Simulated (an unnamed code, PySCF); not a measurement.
Species: C₃H₇O, charge 0, multiplicity 2. It need not be the lowest isomer of its formula. SMILES: C[C](C)O
Geometry from a B3LYP-D3(BJ)/def2-TZVP (unnamed code) optimisation:
```xyz
11

O      0.0206     1.3795    -0.0110
C     -0.0113     0.0189     0.2243
H      0.9198     1.7043     0.1107
C     -1.3468    -0.5681    -0.0515
C      1.2399    -0.7403    -0.0497
H     -1.5580    -0.6164    -1.1324
H      1.4614    -0.7956    -1.1292
H     -2.1355     0.0331     0.4041
H      2.1067    -0.2784     0.4343
H     -1.4108    -1.5833     0.3416
H      1.1619    -1.7630     0.3204
```
Charge 0, spin multiplicity 2.


Property: enthalpy of formation at 298 K (from the atomisation energy, B3LYP-D3(BJ)/def2-TZVP harmonic zero-point and thermal terms from PySCF, and the atoms' enthalpies of formation in the G2/97 table; no spin-orbit terms, and no core term in the frozen-core levels), in kcal/mol. Correlated levels leave the core frozen unless marked. UHF or UKS for open shells. Spin-orbit coupling is left out. Non-relativistic. The coupled-cluster limit lacks core correlation, which all-electron functionals hold. Basis-set limits of correlation are two-point, X^-3; Hartree-Fock from the larger set. The bracket is a focal-point correction in the basis named.

| level | program | enthalpy of formation at 298 K (kcal/mol) |
|---|---|---|
| BLYP-D4/def2-TZVPD | unnamed code + dftd4 | -22.5 |
| BHLYP/def2-TZVPD | unnamed code | 8.2 |
| r2SCANh/def2-TZVPD | unnamed code | -22.2 |
| RI-MP2/CBS(cc-pVTZ,cc-pVQZ) | unnamed code | -33.5 |
| SCS-MP2/cc-pVDZ | unnamed code | 48.0 |

### Question
Estimate the value at RI-MP2/CBS(cc-pVTZ,cc-pVQZ)+[CCSD(T)-MP2]/cc-pVDZ as computed with the unnamed code.

### Answer
-24.0 kcal/mol
